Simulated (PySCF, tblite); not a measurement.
# CH2F2: deprotonation, NMR shifts, part 2 of 2

tblite 0.8.0 and PySCF 2.14.0. Atoms count from 0.

### Step 16. NMR shifts: GIAO PBE0/pcSseg-1

Job settings and geometry (Å):

```
{"job": {"kind": "nmr", "xc": "PBE0", "basis": "pcSseg-1", "pop": false}, "charge": 0, "multiplicity": 1}
F     -1.072553    -0.745435    -0.071115
C      0.001514     0.069974     0.000868
F      1.122427    -0.675588    -0.103721
H      0.000114     0.574646     0.980979
H     -0.033361     0.779587    -0.842117
```

Level: GIAO PBE0/pcSseg-1 NMR shielding, non-relativistic, gas phase.

What it wrote:

```text
coarse grid: 4504 points
cycle   1  E = -238.6383327722  dE =  2.705e-01  |g| = 6.160e-01  |ddm| = 1.688e+00
cycle   2  E = -238.5837787243  dE =  5.455e-02  |g| = 8.791e-01  |ddm| = 6.548e-01
cycle   3  E = -238.6979609281  dE = -1.142e-01  |g| = 2.249e-02  |ddm| = 3.830e-01
cycle   4  E = -238.6980339187  dE = -7.299e-05  |g| = 4.616e-03  |ddm| = 1.180e-02
cycle   5  E = -238.6980365582  dE = -2.640e-06  |g| = 1.459e-03  |ddm| = 3.088e-03
final grid: 45160 points
cycle   6  E = -238.7289990468  dE = -2.218e-05  |g| = 5.969e-03  |ddm| = 1.049e-02
cycle   7  E = -238.7289960225  dE =  3.024e-06  |g| = 7.631e-03  |ddm| = 6.652e-03
cycle   8  E = -238.7290062652  dE = -1.024e-05  |g| = 7.484e-04  |ddm| = 3.458e-03
cycle   9  E = -238.7290063540  dE = -8.874e-08  |g| = 1.256e-04  |ddm| = 5.158e-04
cycle  10  E = -238.7290063562  dE = -2.235e-09  |g| = 1.131e-05  |ddm| = 6.102e-05
cycle  11  E = -238.7290063562  dE = -1.785e-11  |g| = 7.410e-07  |ddm| = 5.838e-06
converged SCF energy = -238.7290063562

GIAO shielding tensors (ppm)
atom      isotropic    diamagn.    paramagn.     s11        s22        s33       span
  0 F      326.421     471.720    -145.299    211.948    327.102    440.214    228.266
  1 C       71.933     238.368    -166.434     51.995     70.002     93.803     41.808
  2 F      326.453     471.705    -145.252    212.041    327.000    440.317    228.275
  3 H       25.570      27.377      -1.807     21.852     25.689     29.169      7.317
  4 H       25.569      27.367      -1.797     21.851     25.688     29.170      7.319
```

It took 1 s on 1 thread of Arm Neoverse V2, shared host.

No reference compound was run at this level, so shieldings alone are listed. Atoms listed in one row are averaged.

| atoms | environment | σ (ppm) |
| --- | --- | --- |
| C1 | sp3 CH2 bonded to 2 F | 71.9 |
| H3, H4 | hydrogen on an sp3 CH2 bonded to 2 F | 25.57 |
| F0, F2 | fluorine of a CF2 group | 326.4 |

### Step 17. NMR shifts (CHF₂−, F[CH-]F, multiplicity 1): GIAO PBE0/pcSseg-1

Job settings and geometry (Å):

```
{"job": {"kind": "nmr", "xc": "PBE0", "basis": "pcSseg-1", "pop": false}, "charge": -1, "multiplicity": 1}
F      1.046872     0.466030    -0.677991
C      0.033496    -0.081335     0.205761
F     -1.175408     0.226807    -0.537253
H      0.133584    -1.173156    -0.052253
```

With the program's defaults for keys left out, this is: GIAO PBE0/pcSseg-1 NMR shielding, non-relativistic, gas phase.

What it wrote:

```text
coarse grid: 3880 points
cycle   1  E = -237.9590742760  dE =  3.559e-02  |g| = 6.787e-01  |ddm| = 1.610e+00
cycle   2  E = -237.9090828685  dE =  4.999e-02  |g| = 9.384e-01  |ddm| = 8.767e-01
cycle   3  E = -238.0311436158  dE = -1.221e-01  |g| = 6.335e-02  |ddm| = 4.398e-01
cycle   4  E = -238.0319969835  dE = -8.534e-04  |g| = 2.758e-02  |ddm| = 8.790e-02
cycle   5  E = -238.0321728295  dE = -1.758e-04  |g| = 3.587e-03  |ddm| = 2.644e-02
cycle   6  E = -238.0321752229  dE = -2.393e-06  |g| = 2.521e-04  |ddm| = 4.531e-03
final grid: 39792 points
cycle   7  E = -238.0643074419  dE = -2.218e-05  |g| = 5.229e-03  |ddm| = 1.177e-02
cycle   8  E = -238.0643026135  dE =  4.828e-06  |g| = 7.719e-03  |ddm| = 8.274e-03
cycle   9  E = -238.0643132551  dE = -1.064e-05  |g| = 5.026e-04  |ddm| = 4.195e-03
cycle  10  E = -238.0643133047  dE = -4.954e-08  |g| = 1.572e-04  |ddm| = 6.059e-04
cycle  11  E = -238.0643133090  dE = -4.361e-09  |g| = 1.665e-05  |ddm| = 1.451e-04
cycle  12  E = -238.0643133091  dE = -5.372e-11  |g| = 5.364e-06  |ddm| = 1.430e-05
converged SCF energy = -238.0643133091

GIAO shielding tensors (ppm)
atom      isotropic    diamagn.    paramagn.     s11        s22        s33       span
  0 F      329.279     476.686    -147.407    140.058    302.628    545.149    405.092
  1 C      -17.806     240.050    -257.855    -95.185    -20.202     61.970    157.154
  2 F      329.332     476.709    -147.377    140.029    302.768    545.199    405.170
  3 H       24.054      30.270      -6.216     20.979     22.506     28.675      7.696
```

Run time: 0.83 s. Hardware: 1 thread of Arm Neoverse V2, shared host.

No reference compound was run at this level, so shieldings alone are listed. Atoms listed in one row are averaged.

| atoms | environment | σ (ppm) |
| --- | --- | --- |
| C1 | carbanion centre | -17.8 |
| H3 | hydrogen on a carbanion centre | 24.05 |
| F0, F2 | fluorine bonded to C | 329.3 |

### Step 18. Spectra of the species

Job settings and geometry (Å):

```
{"job": {"kind": "ac", "geom": {"xc": "PBE0", "basis": "ma-def2-SVP", "d3": "d3bj", "grid": 1}, "hess": 1, "level": {"xc": "wB97X", "basis": "ma-def2-TZVP", "d3": "d3bj", "solvents": ["ethanol"]}, "spectra": true}, "charge": 0, "multiplicity": 1}
F     -1.072553    -0.745435    -0.071115
C      0.001514     0.069974     0.000868
F      1.122427    -0.675588    -0.103721
H      0.000114     0.574646     0.980979
H     -0.033361     0.779587    -0.842117
```

What it wrote:

```text
nmr FCF +0: GIAO PBE0/pcSseg-1 NMR shielding, non-relativistic, gas phase
nmr F[CH-]F -1: GIAO PBE0/pcSseg-1 NMR shielding, non-relativistic, gas phase
```

Wall time 1.9 s (1 thread of Arm Neoverse V2, shared host).

This step only lists the spectra that were run on the species above.

### Step 19. Single point (CH₂F₂): HSE06/ma-def2-TZVP

Geometry: PBE0-D3(BJ)/ma-def2-SVP.

Job settings and geometry (Å):

```
{"job": {"kind": "sp", "xc": "HSE06", "basis": "ma-def2-TZVP", "grid": 2, "scf": {"diis_space": 4}}, "charge": 0, "multiplicity": 1}
F     -1.072553    -0.745435    -0.071115
C      0.001514     0.069974     0.000868
F      1.122427    -0.675588    -0.103721
H      0.000114     0.574646     0.980979
H     -0.033361     0.779587    -0.842117
```

What it wrote:

```text
final grid: 45160 points
cycle   1  E = -238.8188215075  dE =  2.787e-01  |g| = 6.259e-01  |ddm| = 1.411e+00
cycle   2  E = -238.7350047916  dE =  8.382e-02  |g| = 9.882e-01  |ddm| = 7.158e-01
cycle   3  E = -238.8776520641  dE = -1.426e-01  |g| = 2.967e-02  |ddm| = 4.288e-01
cycle   4  E = -238.8777680796  dE = -1.160e-04  |g| = 8.243e-03  |ddm| = 1.673e-02
cycle   5  E = -238.8777768614  dE = -8.782e-06  |g| = 2.735e-03  |ddm| = 5.904e-03
cycle   6  E = -238.8777785842  dE = -1.723e-06  |g| = 2.292e-04  |ddm| = 1.839e-03
cycle   7  E = -238.8777785811  dE =  3.151e-09  |g| = 6.195e-05  |ddm| = 1.756e-04
converged SCF energy = -238.8777785811
```

Run time: 2.2 s. Hardware: 1 thread of Arm Neoverse V2, shared host.

### Step 20. Single point (CHF₂−, F[CH-]F, multiplicity 1): HSE06/ma-def2-TZVP

Geometry: PBE0-D3(BJ)/ma-def2-SVP.

Job settings and geometry (Å):

```
{"job": {"kind": "sp", "xc": "HSE06", "basis": "ma-def2-TZVP", "grid": 2, "scf": {"diis_space": 4}}, "charge": -1, "multiplicity": 1}
F      1.046872     0.466030    -0.677991
C      0.033496    -0.081335     0.205761
F     -1.175408     0.226807    -0.537253
H      0.133584    -1.173156    -0.052253
```

What it wrote:

```text
final grid: 39792 points
cycle   1  E = -238.1421420408  dE =  5.633e-02  |g| = 6.963e-01  |ddm| = 1.385e+00
cycle   2  E = -237.9946964960  dE =  1.474e-01  |g| = 1.236e+00  |ddm| = 2.225e+00
cycle   3  E = -238.2269114384  dE = -2.322e-01  |g| = 4.804e-02  |ddm| = 1.342e+00
cycle   4  E = -238.2271012951  dE = -1.899e-04  |g| = 3.841e-02  |ddm| = 1.204e-01
cycle   5  E = -238.2274696407  dE = -3.683e-04  |g| = 9.436e-03  |ddm| = 7.900e-02
cycle   6  E = -238.2274900563  dE = -2.042e-05  |g| = 6.310e-04  |ddm| = 1.603e-02
cycle   7  E = -238.2274901012  dE = -4.489e-08  |g| = 3.977e-04  |ddm| = 1.550e-03
cycle   8  E = -238.2274901231  dE = -2.188e-08  |g| = 9.206e-05  |ddm| = 2.948e-04
cycle   9  E = -238.2274901218  dE =  1.276e-09  |g| = 1.339e-04  |ddm| = 1.318e-04
cycle  10  E = -238.2274901245  dE = -2.719e-09  |g| = 1.075e-05  |ddm| = 6.874e-05
converged SCF energy = -238.2274901245
```

Run time: 2.4 s. Hardware: 1 thread of Arm Neoverse V2, shared host.

### Step 21. Single point (CH2F2): HSE06/ma-def2-TZVP in tetrahydrofuran

Geometry: PBE0-D3(BJ)/ma-def2-SVP.

Job settings and geometry (Å):

```
{"job": {"kind": "sp", "xc": "HSE06", "basis": "ma-def2-TZVP", "grid": 2, "solvent": "tetrahydrofuran", "scf": {"diis_space": 4}}, "charge": 0, "multiplicity": 1}
F     -1.072553    -0.745435    -0.071115
C      0.001514     0.069974     0.000868
F      1.122427    -0.675588    -0.103721
H      0.000114     0.574646     0.980979
H     -0.033361     0.779587    -0.842117
```

What it wrote:

```text
final grid: 45160 points
cycle   1  E = -238.8262123526  dE =  2.714e-01  |g| = 6.151e-01  |ddm| = 1.410e+00
cycle   2  E = -238.7532821057  dE =  7.293e-02  |g| = 9.438e-01  |ddm| = 6.262e-01
cycle   3  E = -238.8819866678  dE = -1.287e-01  |g| = 2.921e-02  |ddm| = 3.778e-01
cycle   4  E = -238.8820979314  dE = -1.113e-04  |g| = 8.773e-03  |ddm| = 1.678e-02
cycle   5  E = -238.8821085529  dE = -1.062e-05  |g| = 2.738e-03  |ddm| = 5.980e-03
cycle   6  E = -238.8821102359  dE = -1.683e-06  |g| = 1.698e-04  |ddm| = 1.707e-03
cycle   7  E = -238.8821102419  dE = -5.978e-09  |g| = 5.411e-05  |ddm| = 1.425e-04
converged SCF energy = -238.8821102419
```

Wall time 1.6 s (1 thread of Arm Neoverse V2, shared host).

### Step 22. Single point (CHF₂−, F[CH-]F, multiplicity 1): HSE06/ma-def2-TZVP in tetrahydrofuran

Geometry: PBE0-D3(BJ)/ma-def2-SVP.

Job settings and geometry (Å):

```
{"job": {"kind": "sp", "xc": "HSE06", "basis": "ma-def2-TZVP", "grid": 2, "solvent": "tetrahydrofuran", "scf": {"diis_space": 4}}, "charge": -1, "multiplicity": 1}
F      1.046872     0.466030    -0.677991
C      0.033496    -0.081335     0.205761
F     -1.175408     0.226807    -0.537253
H      0.133584    -1.173156    -0.052253
```

What it wrote:

```text
final grid: 39792 points
cycle   1  E = -238.2381103460  dE = -3.957e-02  |g| = 6.933e-01  |ddm| = 1.383e+00
cycle   2  E = -238.1137029810  dE =  1.244e-01  |g| = 1.183e+00  |ddm| = 1.182e+00
cycle   3  E = -238.3186721469  dE = -2.050e-01  |g| = 5.720e-02  |ddm| = 6.305e-01
cycle   4  E = -238.3191465668  dE = -4.744e-04  |g| = 3.879e-02  |ddm| = 9.076e-02
cycle   5  E = -238.3195238587  dE = -3.773e-04  |g| = 7.199e-03  |ddm| = 4.304e-02
cycle   6  E = -238.3195348046  dE = -1.095e-05  |g| = 6.249e-04  |ddm| = 7.500e-03
cycle   7  E = -238.3195349537  dE = -1.491e-07  |g| = 2.294e-04  |ddm| = 1.844e-03
cycle   8  E = -238.3195349589  dE = -5.182e-09  |g| = 1.531e-04  |ddm| = 1.759e-04
cycle   9  E = -238.3195349605  dE = -1.617e-09  |g| = 1.211e-04  |ddm| = 1.526e-04
cycle  10  E = -238.3195349627  dE = -2.137e-09  |g| = 1.779e-05  |ddm| = 5.753e-05
converged SCF energy = -238.3195349627
```

Wall time 1.7 s (1 thread of Arm Neoverse V2, shared host).

### Step 23. Deprotonation: HSE06/ma-def2-TZVP

This step combines the energies above: geometries from PBE0-D3(BJ)/ma-def2-SVP, zero-point and thermal terms from PBE0-D3(BJ)/ma-def2-SVP.

Job settings and geometry (Å):

```
{"job": {"kind": "ac", "geom": {"xc": "PBE0", "basis": "ma-def2-SVP", "d3": "d3bj", "grid": 1}, "hess": 1, "level": {"xc": "HSE06", "basis": "ma-def2-TZVP", "scf": {"diis_space": 4}, "solvents": ["tetrahydrofuran"]}}, "charge": 0, "multiplicity": 1}
F     -1.072553    -0.745435    -0.071115
C      0.001514     0.069974     0.000868
F      1.122427    -0.675588    -0.103721
H      0.000114     0.574646     0.980979
H     -0.033361     0.779587    -0.842117
```

Output (the driver's rows laid out field by field):

```text
deprotonation site by site, HSE06/ma-def2-TZVP // PBE0-D3(BJ)/ma-def2-SVP

row 1
  formula                 CHF2
  charge                  -1
  multiplicity            1
  smiles                  F[CH-]F
  kept                    yes
  pieces                  1
  point_group             Cs
  atom                    1
  element                 C
  electronic              1707.33
  enthalpy                1671.85
  free_energy             1637.13
  solution                tetrahydrofuran 1406.84
  share_gas               1.0
  share_solution          tetrahydrofuran 1.0
```

Wall time 8.1 s (1 thread of Arm Neoverse V2, shared host).

Energy needed to remove a proton (kJ/mol, gas phase, 298 K for the thermal columns):

| site | product | electronic | enthalpy | free energy |
| --- | --- | --- | --- | --- |
| C1 | F[CH-]F | 1707.3 | 1671.8 | 1637.1 |

Free energies in a continuum (kJ/mol, same sign; the bare proton is left unsolvated, so these are no solution acidities or basicities): tetrahydrofuran: C1 1406.8.

### Step 24. Single point (CH2F2): BHandHLYP/ma-def2-TZVP

Geometry: PBE0-D3(BJ)/ma-def2-SVP.

Job settings and geometry (Å):

```
{"job": {"kind": "sp", "xc": "BHandHLYP", "basis": "ma-def2-TZVP", "grid": 2}, "charge": 0, "multiplicity": 1}
F     -1.072553    -0.745435    -0.071115
C      0.001514     0.069974     0.000868
F      1.122427    -0.675588    -0.103721
H      0.000114     0.574646     0.980979
H     -0.033361     0.779587    -0.842117
```

What it wrote:

```text
coarse grid: 4504 points
cycle   1  E = -238.9182200766  dE =  2.843e-01  |g| = 6.732e-01  |ddm| = 1.377e+00
cycle   2  E = -238.9074204977  dE =  1.080e-02  |g| = 7.703e-01  |ddm| = 6.228e-01
cycle   3  E = -238.9930486310  dE = -8.563e-02  |g| = 3.414e-02  |ddm| = 3.014e-01
cycle   4  E = -238.9932307110  dE = -1.821e-04  |g| = 1.377e-02  |ddm| = 2.477e-02
cycle   5  E = -238.9932680643  dE = -3.735e-05  |g| = 2.244e-03  |ddm| = 9.727e-03
cycle   6  E = -238.9932693178  dE = -1.253e-06  |g| = 2.808e-04  |ddm| = 1.973e-03
final grid: 45160 points
cycle   7  E = -238.9956431030  dE = -1.723e-05  |g| = 2.624e-03  |ddm| = 1.573e-02
cycle   8  E = -238.9956430835  dE =  1.957e-08  |g| = 2.716e-03  |ddm| = 2.134e-03
cycle   9  E = -238.9956441350  dE = -1.051e-06  |g| = 1.685e-04  |ddm| = 1.053e-03
cycle  10  E = -238.9956441386  dE = -3.630e-09  |g| = 7.232e-05  |ddm| = 1.195e-04
converged SCF energy = -238.9956441386
```

Wall time 0.95 s (1 thread of Arm Neoverse V2, shared host).

### Step 25. Single point (CHF2−, F[CH-]F, multiplicity 1): BHandHLYP/ma-def2-TZVP

Geometry: PBE0-D3(BJ)/ma-def2-SVP.

Job settings and geometry (Å):

```
{"job": {"kind": "sp", "xc": "BHandHLYP", "basis": "ma-def2-TZVP", "grid": 2}, "charge": -1, "multiplicity": 1}
F      1.046872     0.466030    -0.677991
C      0.033496    -0.081335     0.205761
F     -1.175408     0.226807    -0.537253
H      0.133584    -1.173156    -0.052253
```

What it wrote:

```text
coarse grid: 3880 points
cycle   1  E = -238.2536702978  dE = -2.396e-02  |g| = 7.010e-01  |ddm| = 1.400e+00
cycle   2  E = -238.2255525504  dE =  2.812e-02  |g| = 8.947e-01  |ddm| = 1.053e+00
cycle   3  E = -238.3379614195  dE = -1.124e-01  |g| = 3.430e-02  |ddm| = 4.229e-01
cycle   4  E = -238.3383607721  dE = -3.994e-04  |g| = 1.707e-02  |ddm| = 7.451e-02
cycle   5  E = -238.3384653975  dE = -1.046e-04  |g| = 6.896e-03  |ddm| = 3.422e-02
cycle   6  E = -238.3384852790  dE = -1.988e-05  |g| = 1.168e-03  |ddm| = 1.799e-02
cycle   7  E = -238.3384867580  dE = -1.479e-06  |g| = 1.936e-04  |ddm| = 7.081e-03
final grid: 39792 points
cycle   8  E = -238.3419029924  dE = -9.539e-06  |g| = 2.589e-03  |ddm| = 1.150e-02
cycle   9  E = -238.3419027141  dE =  2.783e-07  |g| = 3.044e-03  |ddm| = 2.781e-03
cycle  10  E = -238.3419041070  dE = -1.393e-06  |g| = 1.476e-04  |ddm| = 1.310e-03
cycle  11  E = -238.3419041135  dE = -6.483e-09  |g| = 5.503e-05  |ddm| = 2.222e-04
converged SCF energy = -238.3419041135
```

Run time: 0.82 s. Hardware: 1 thread of Arm Neoverse V2, shared host.

### Step 26. Deprotonation: BHandHLYP/ma-def2-TZVP

This step combines the energies above: geometries from PBE0-D3(BJ)/ma-def2-SVP, zero-point and thermal terms from PBE0-D3(BJ)/ma-def2-SVP.

Job settings and geometry (Å):

```
{"job": {"kind": "ac", "geom": {"xc": "PBE0", "basis": "ma-def2-SVP", "d3": "d3bj", "grid": 1}, "hess": 1, "level": {"xc": "BHandHLYP", "basis": "ma-def2-TZVP"}}, "charge": 0, "multiplicity": 1}
F     -1.072553    -0.745435    -0.071115
C      0.001514     0.069974     0.000868
F      1.122427    -0.675588    -0.103721
H      0.000114     0.574646     0.980979
H     -0.033361     0.779587    -0.842117
```

Output (the driver's rows laid out field by field):

```text
deprotonation site by site, BHandHLYP/ma-def2-TZVP // PBE0-D3(BJ)/ma-def2-SVP

row 1
  formula                 CHF2
  charge                  -1
  multiplicity            1
  smiles                  F[CH-]F
  kept                    yes
  pieces                  1
  point_group             Cs
  atom                    1
  element                 C
  electronic              1716.39
  enthalpy                1680.91
  free_energy             1646.19
  share_gas               1.0
```

Wall time 1.8 s (1 thread of Arm Neoverse V2, shared host).

Energy needed to remove a proton (kJ/mol, gas phase, 298 K for the thermal columns):

| site | product | electronic | enthalpy | free energy |
| --- | --- | --- | --- | --- |
| C1 | F[CH-]F | 1716.4 | 1680.9 | 1646.2 |

### Step 27. Summary of results

This closing draws on all 2 parts.

| quantity | value |
| --- | --- |
| strongest single infrared mode (GFN2-xTB) | 1063 cm⁻¹, 208 km/mol |
| zero-point energy (GFN2-xTB) | 19.2 kcal/mol |
| point group | C2v |
| rotational constants (main isotopes) | 49.75, 10.64, 9.31 GHz |
| ΔH of deprotonation, C1 (wB97X-D3(BJ)/ma-def2-TZVP) | 1670.5 kJ/mol |
| shieldings of C, H, F (PBE0/pcSseg-1, a mean where the table joins atoms) | C1 71.9, H3 25.6, F0 326.4 ppm |
| ΔH of deprotonation, C1 (HSE06/ma-def2-TZVP) | 1671.8 kJ/mol |
| ΔH of deprotonation, C1 (BHandHLYP/ma-def2-TZVP) | 1680.9 kJ/mol |

All 9 modes are real, so the xTB geometry is a minimum. Unscaled tight-binding wavenumbers are off by several per cent, some by more. Its intensities can rank the bands wrongly. The optimisation took 2 steps and gained 0.004 eV; among the close pairs (by a distance rule), F0–C1 changed most, from 1.344 to 1.350 Å (PBE0/ma-def2-SVP). The ΔH of deprotonation at C1 is 1670.5 kJ/mol at wB97X-D3(BJ)/ma-def2-TZVP; zero-point and thermal terms move it by -35.5 kJ/mol from the electronic value. 
